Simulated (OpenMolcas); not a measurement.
**BOF (fluoro(oxo)borane): levels of theory compared**

Wanted: a comparison of 6 runs (UHF/STO-3G, PBE0/STO-3G, SVWN5/STO-3G, UB3LYP/STO-3G, UPBE/STO-3G, r2SCAN/STO-3G) of BOF (fluoro(oxo)borane). 

Program for the calculation: OpenMolcas 26.06.

4 further runs of the same task are left out: 1 for a known fault of the program, 3 set aside as unsound or not needed.

## 1. The molecule

The species is BOF (3 atoms), meant as a singlet with charge 0. SMILES: `O=BF`. One bond was lengthened or shortened from a relaxed shape.

Bond lengths: O1–B2 1.206 Å, B2–F3 1.603 Å. Angles: O1–B2–F3 180.0°.

## 2. A single-point energy at UHF/STO-3G (run 1)

run.inp

```
>>> EXPORT MOLCAS_PRINT=2
&GATEWAY
BasLib
$CurrDir
Coord
3
angstrom
O        1.239048      -0.712213       0.604836
B        0.276248      -0.158713       0.134836
F       -1.003400       0.576800      -0.489800
Basis
STO-3G
Group
NoSym
&SEWARD
&SCF
UHF
Thresholds
1e-10 1e-07 1e-07 1e-05
Scramble
0.25
PrOrbitals
1 1
```

The basis set STO-3G is read from a file made from the Basis Set Exchange's data (not shown).

On the command line:

```sh
$ export MOLCAS_MEM=1860
$ pymolcas run.inp > run.log
```

Output:

```text
--- Start Module: gateway ---
[...]
--- Stop Module: gateway /rc=_RC_ALL_IS_WELL_ ---
--- Start Module: seward ---
[...]
      Basis functions           15
--- Stop Module: seward /rc=_RC_ALL_IS_WELL_ ---
--- Start Module: scf ---
[...]
       Convergence after  27 Iterations
[...]
::    Total SCF energy                               -196.2658235872
[...]
      Total spin, S                                    -0.0000000000
[...]
      Total electronic charge=   22.000000
      Total            charge=   -0.000000
[...]
      Dipole Moment (debye):
      Origin of the operator (angstrom)=    0.0825   -0.0474    0.0403
                   X= -7.0758E-01               Y=  4.0691E-01               Z= -3.4545E-01           Total=  8.8633E-01
      Quadrupole Moment (debye*angstrom):
[...]
--- Stop Module: scf /rc=_RC_ALL_IS_WELL_ ---
[...]
```

Wall time 1.8 s (1 thread of Arm Neoverse V1, shared host); peak memory 0.37 GiB.

## 3. The energy at PBE0/STO-3G (run 2)

run.input

```
>>> EXPORT MOLCAS_PRINT=2

&GATEWAY
  BASLIB=$CurrDir
  COORD
  3
  angstrom
  O        1.239048      -0.712213       0.604836
  B        0.276248      -0.158713       0.134836
  F       -1.003400       0.576800      -0.489800
  BASIS=STO-3G
  GROUP=NoSym

&SEWARD
  GRIDINPUT
  Grid=UltraFine
  End of Grid

&SCF
  KSDFT=PBE0
  THRESHOLDS=1e-10 1e-07 1e-07 1e-05
  PRORBITALS=1 1
```

The basis set STO-3G is read from a file made from the Basis Set Exchange's data (not shown).

On the command line:

```sh
$ export MOLCAS_MEM=1860
$ pymolcas run.input > run.log
```

Output:

```text
--- Start Module: gateway ---
[...]
--- Stop Module: gateway /rc=_RC_ALL_IS_WELL_ ---
--- Start Module: seward ---
[...]
      Basis functions           15
--- Stop Module: seward /rc=_RC_ALL_IS_WELL_ ---
--- Start Module: scf ---
[...]
       Convergence after  14 Iterations
[...]
::    Total KS-DFT energy                            -196.9593408663
[...]
      Total spin, S                                     0.0000000000
[...]
      Total electronic charge=   22.000000
      Total            charge=   -0.000000
[...]
      Dipole Moment (debye):
      Origin of the operator (angstrom)=    0.0825   -0.0474    0.0403
                   X= -6.8731E-01               Y=  3.9520E-01               Z= -3.3554E-01           Total=  8.6091E-01
      Quadrupole Moment (debye*angstrom):
[...]
--- Stop Module: scf /rc=_RC_ALL_IS_WELL_ ---
[...]
```

It took 3.3 s on 1 thread of Arm Neoverse V1, shared host; peak memory 0.37 GiB.

Runs 3 to 4 aren't shown in full; the table further down has their settings and results.

## 4. A single-point energy at UPBE/STO-3G (run 5)

run.inp

```
* BFO Kohn-Sham DFT

&GATEWAY
 BASLIB = $CurrDir
 COORD
 3
 angstrom
 O        1.239048      -0.712213       0.604836
 B        0.276248      -0.158713       0.134836
 F       -1.003400       0.576800      -0.489800
 BASIS = STO-3G
 GROUP = NoSym

&SEWARD
 GRIDINPUT
 Grid=UltraFine
 End of Grid

&SCF
 UHF
 KSDFT = PBE
 THRESHOLDS = 1e-10 1e-07 1e-07 1e-05
 SCRAMBLE = 0.25
 PRORBITALS = 1 1
```

The basis set STO-3G is read from a file made from the Basis Set Exchange's data (not shown).

On the command line:

```sh
$ export MOLCAS_MEM=1860
$ pymolcas run.inp > run.log
```

Output:

```text
--- Start Module: gateway ---
[...]
--- Stop Module: gateway /rc=_RC_ALL_IS_WELL_ ---
--- Start Module: seward ---
[...]
      Basis functions           15
--- Stop Module: seward /rc=_RC_ALL_IS_WELL_ ---
--- Start Module: scf ---
[...]
       Convergence after  14 Iterations
[...]
::    Total KS-DFT energy                            -196.9427791937
[...]
      Total spin, S                                    -0.0000000000
[...]
      Total electronic charge=   22.000000
      Total            charge=   -0.000000
[...]
      Dipole Moment (debye):
      Origin of the operator (angstrom)=    0.0825   -0.0474    0.0403
                   X= -7.5790E-01               Y=  4.3575E-01               Z= -3.6999E-01           Total=  9.4931E-01
      Quadrupole Moment (debye*angstrom):
[...]
--- Stop Module: scf /rc=_RC_ALL_IS_WELL_ ---
[...]
```

Wall time 4.2 s (1 thread of Arm Neoverse V1, shared host); peak memory 0.37 GiB.

## 5. The energy at r2SCAN/STO-3G (run 6)

run.input

```
* BFO Kohn-Sham DFT

&gateway
  baslib=$CurrDir
  coord
  3
  angstrom
  O        1.239048      -0.712213       0.604836
  B        0.276248      -0.158713       0.134836
  F       -1.003400       0.576800      -0.489800
  basis=STO-3G
  group=NoSym

&seward
  gridinput
  Grid=UltraFine
  End of Grid

&scf
  ksdft=2
  1.0 MGGA_X_R2SCAN
  1.0 MGGA_C_R2SCAN
  thresholds=1e-10 1e-07 1e-07 1e-05
  prorbitals=1 1
```

The basis set STO-3G is read from a file made from the Basis Set Exchange's data (not shown).

On the command line:

```sh
$ export MOLCAS_MEM=1860
$ pymolcas run.input > run.log
```

Output:

```text
--- Start Module: gateway ---
[...]
--- Stop Module: gateway /rc=_RC_ALL_IS_WELL_ ---
--- Start Module: seward ---
[...]
      Basis functions           15
--- Stop Module: seward /rc=_RC_ALL_IS_WELL_ ---
--- Start Module: scf ---
[...]
       Convergence after  15 Iterations
[...]
::    Total KS-DFT energy                            -197.0825872063
[...]
      Total spin, S                                     0.0000000000
[...]
      Total electronic charge=   22.000000
      Total            charge=   -0.000000
[...]
      Dipole Moment (debye):
      Origin of the operator (angstrom)=    0.0825   -0.0474    0.0403
                   X= -7.3952E-01               Y=  4.2520E-01               Z= -3.6102E-01           Total=  9.2630E-01
      Quadrupole Moment (debye*angstrom):
[...]
--- Stop Module: scf /rc=_RC_ALL_IS_WELL_ ---
[...]
```

Wall time 4.2 s (1 thread of Arm Neoverse V1, shared host); peak memory 0.37 GiB.

## 6. Overview of the runs

```
run          level  scramble  integration grid  energy (Eh)  dipole moment (D)  HOMO energy (eV)  LUMO energy (eV)  wall time
  1     UHF/STO-3G      0.25                 –  -196.265824               0.89            -11.46              8.97      1.8 s
  2    PBE0/STO-3G         –         UltraFine  -196.959341               0.86             -6.51              3.43      3.3 s
  3   SVWN5/STO-3G         –         UltraFine  -195.680344               0.96             -4.40              2.00      2.9 s
  4  UB3LYP/STO-3G      0.25         UltraFine  -197.133921               0.89             -6.13              3.12      5.4 s
  5    UPBE/STO-3G      0.25         UltraFine  -196.942779               0.95             -4.39              2.04      4.2 s
  6  r2SCAN/STO-3G         –         UltraFine  -197.082587               0.93             -4.96              2.22      4.2 s
```

## 7. What came out

| quantity | value |
| --- | --- |
| run 6: total energy | -197.08259 Eh |
| run 6: dipole moment | 0.93 D |
| run 6: HOMO energy | -4.96 eV |
| run 6: LUMO energy | 2.22 eV |
| run 6: HOMO–LUMO gap | 7.18 eV |

**Reading.** The dipole moment (its size) runs from 0.86 D (PBE0/STO-3G) to 0.96 D (SVWN5/STO-3G). The HOMO–LUMO gap runs from 6.40 eV (SVWN5/STO-3G) to 20.43 eV (UHF/STO-3G). Totals of different functionals can't be ranked against each other. In runs 1, 2, 3, 4, 5, 6 the basis is minimal, so the values are rough. All runs together took 22 s, the longest 5.4 s.
